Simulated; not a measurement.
Wall time of one geometry (plane waves) for a 6-atom cell of rutile TiO2, 4×4×6 k mesh, 4 x GB200 with 72 host threads. Timed on an otherwise idle machine. Each time is one whole self-consistent calculation from the program's own starting density. EXX+RPA@PBE is a PBE calculation plus the response (450 empty bands, response cutoff 100, 130, 160, 200 eV, norm-conserving potentials). Runs that were refused, crashed or met a hardware fault are not listed.

```json
[
 {"level": "LDA", "cutoff": "420 eV", "SCF iterations": "8", "wall time": "3.5 s", "times PBE": "1.0"},
 {"level": "PBE", "cutoff": "420 eV", "SCF iterations": "6", "wall time": "3.4 s", "times PBE": "1.0"},
 {"level": "r²SCAN", "cutoff": "500 eV", "SCF iterations": "8", "wall time": "3.5 s", "times PBE": "1.0"},
 {"level": "r²SCAN+rVV10", "cutoff": "500 eV", "SCF iterations": "8", "wall time": "3.6 s", "times PBE": "1.0"},
 {"level": "EXX+RPA@PBE", "cutoff": "1240 eV", "SCF iterations": "8", "wall time": "36 s", "times PBE": "10"}
]
```

Ratios come from the unrounded times. In a cell this small, most of the short times is overhead outside the calculation itself, which takes about 1 s of PBE's 3.4 s but 33 s of EXX+RPA@PBE's 36 s. The ratios therefore hide differences among the first four levels and understate the cost of the response.

The program is a quantum-chemistry and plane-wave code.
